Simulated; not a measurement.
Breaking the Si1–H2 bond in SiH2 (SMILES [SiH2]) (multiplicity 1 held, fragments rigid). Energies count from the point at 1.523 Å.
Geometry at that point (charge 0, multiplicity 1):
```xyz
3

Si     0.01418    -0.00086     0.13210
H     -0.11228    -1.08498    -0.93044
H     -0.08619     1.09708    -0.91896
```

Restricted levels (R-, RO-) in cc, def2 and unpolarised 6-31G sets keep to the state of the molecule at rest. Active spaces are followed from a long bond inwards. Curves can end on different states.

Correlated levels freeze the cores.

Programs: an electronic-structure code (Gaussian basis) for Hartree–Fock, density functionals and correlated methods. Values without a source in brackets are computed.

R-PBE/cc-pV(T+d)Z gives 424.5 kJ/mol for the energy at R = 4.874 Å.

Task: Predict the shift from PBE, with its sign, for: R-r2SCAN/cc-pV(T+d)Z, R-wB97X-V/cc-pV(T+d)Z, R-MP2/cc-pV(T+d)Z, R-CCSD(T)/cc-pV(T+d)Z, SC-NEVPT2 on CASSCF(2,2)/cc-pV(T+d)Z, FIC-MRCISD+Q on CASSCF(2,2)/cc-pV(T+d)Z.

Result: R-r2SCAN/cc-pV(T+d)Z 33.1; R-wB97X-V/cc-pV(T+d)Z 159.8; R-MP2/cc-pV(T+d)Z 45.8; R-CCSD(T)/cc-pV(T+d)Z -160.3; SC-NEVPT2 on CASSCF(2,2)/cc-pV(T+d)Z -116.5; FIC-MRCISD+Q on CASSCF(2,2)/cc-pV(T+d)Z -97.1 kJ/mol. 3 of 6 lie above PBE; the widest gap is to R-CCSD(T)/cc-pV(T+d)Z. Restricted CCSD(T) breaks down at so long a bond and here falls below both multireference levels: its value is a failure of the method, not the bond's true energy.

Doubts at one or more of the structures used: a restricted determinant that unrestricted orbitals would lower (R-PBE/cc-pV(T+d)Z, R-r2SCAN/cc-pV(T+d)Z, R-wB97X-V/cc-pV(T+d)Z, R-MP2/cc-pV(T+d)Z, R-CCSD(T)/cc-pV(T+d)Z); other coupled-cluster roots lie near (R-CCSD(T)/cc-pV(T+d)Z); T1 above 0.05 (R-CCSD(T)/cc-pV(T+d)Z).

The program is a code for electronic structure.
